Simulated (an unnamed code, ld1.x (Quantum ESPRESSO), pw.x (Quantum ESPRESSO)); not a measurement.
astatine: one change to the TM potential, in the atom and in the fcc crystal

* Element: At (Z = 85)
* Generator: ld1.x (Quantum ESPRESSO) 7.5
* Type: norm-conserving Troullier–Martins (Kleinman–Bylander form)
* Functional: PBE
* Relativity: scalar-relativistic
* Frozen core: [Xe] 4f14 5d10
* Valence charge: 7
* Reference configuration: 6s2 6p5
* Partial waves: 6s (bound): rc 1.75 bohr; 6d channel at 0.45 Ry: rc 1.55 bohr; 6p (bound): rc 1.90 bohr
* Local potential: the p channel
* Core correction: a·sin(br)/r model core, default radius (core density twice the valence density)

Change: wave 6d channel at 0.45 Ry: rc 1.55 bohr becomes 6d channel at 0.45 Ry: rc 1.04 bohr.

Cutoffs, loose and tight: the cutoffs (Ry, on a coarse ladder) from which the occupation-weighted sum of valence levels, in a spherical-Bessel basis at the reference potential, stays within 10 and 1 mRy of its value at 400 Ry. They do not see the model core or the augmentation charge, which bear on the density cutoff. Test errors are all-electron minus pseudo excitation energies from the reference, over the configurations 6s2 6p4; 6s2 6p3; 6s2 6p2; 6s2 6p1; 6s1 6p5; 6s1 6p6; 6s2 6p5.3; variants that change the core or the reference have their own tests.

Crystal test: fcc At in pw.x 7.5, no spin, 11³ k-points, Fermi–Dirac smearing 0.01 Ry, cutoffs set for each file from its atomic test. The reference is all-electron LAPW (unnamed code) with the same functional, mesh and smearing; V0 and B0 come from Birch–Murnaghan fits to the pressures at five volumes. Errors are pseudo minus all-electron; Δ is the rms difference of the E(V) curves that follow from these fits, minima aligned, over ±6 % about the mean V0. Mesh and smearing are coarse, so the numbers serve the comparison and aren't converged zero-temperature values; the lattice is a test structure that the element need not adopt.

All-electron: a0 = 5.405 Å (V0 = 39.48 Å³/atom), B0 = 22.0 GPa.

Q: Does the change bring the crystal closer to the all-electron result?

A: The mean pressure error goes from -3.98 to -24.65 GPa, so the change moves the solid further from the all-electron pressures. Neither pressure curve crosses zero within the volumes sampled, so no fits are given.

```tsv
quantity	base	changed
outcome (atom)	generated	generated
cutoff, loose (atom)	35 Ry	35 Ry
cutoff, tight (atom)	60 Ry	60 Ry
bound ghosts (atom)	none	d
largest test error (meV) (atom)	-260	-260
cutoffs in pw.x (Ry)	75/300	75/300
mean pressure error (GPa)	-3.98	-24.65
```

Base: This is a poor potential for the solid. Changed file: This is a poor potential for the solid. The pseudo pressure rises with volume over the whole range, a mechanical instability. Note: ghost state, extra bound levels that the all-electron valence spectrum of the same l lacks: d at -23.4 eV. A true bound ghost makes a file unfit for plane-wave use. The atomic cutoffs weigh occupied waves only.

Two of the runs behind this took 1.7 s of wall time each, on one thread of Arm Neoverse V1. The machines were shared, so the times are rough.
